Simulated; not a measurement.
CaCO3 (R-3c, No. 167) was calculated with PBEsol-D3(BJ) (plane waves, PAW).

Settings: plane-wave cutoff 520 eV, 8×8×8 k mesh, Fermi–Dirac smearing 0.01 eV, scalar-relativistic PAW data made under PBE.

Shape and atoms are relaxed at each volume.

Pressure at four volumes; x = ln(V/11.917 Å³). One pressure is withheld.

| V (Å³/atom) | x | P (GPa) |
|---|---|---|
| 11.440 | -0.0408 | 3.58 |
| 11.917 | 0.0000 | 0.00 |
| 12.155 | 0.0198 | -1.52 |
| 12.393 | 0.0392 | ? |

Question: Pass a parabola P(x) through the three rows shown, estimate the bulk modulus and its pressure derivative near zero pressure, and predict the withheld pressure.

Answer: Slopes between the rows: (0.00 − (3.58))/(0.0000 − (-0.0408)) = -87.75 and (-1.52 − (0.00))/(0.0198 − (0.0000)) = -76.77 GPa. Their difference over the span 0.0606 is c = 10.98/0.0606 = 181.2 GPa, so P(x) = 3.58 + (-87.75)(x − (-0.0408)) + 181.2 (x − (-0.0408))(x − (0.0000)). At the middle row B = −dP/dx = −[-87.75 + 181.2 × 0.0408] = 80.4 GPa, and B′ = dB/dP = 2c/B = 4.5. At x = 0.0392 the parabola gives -2.87 GPa; the run gives -2.89 GPa. The Birch–Murnaghan fit to the energies at all volumes has B0 = 80.2 GPa and B′ = 4.3.

Note: the bulk modulus comes from volumes at which shape and atoms were relaxed.
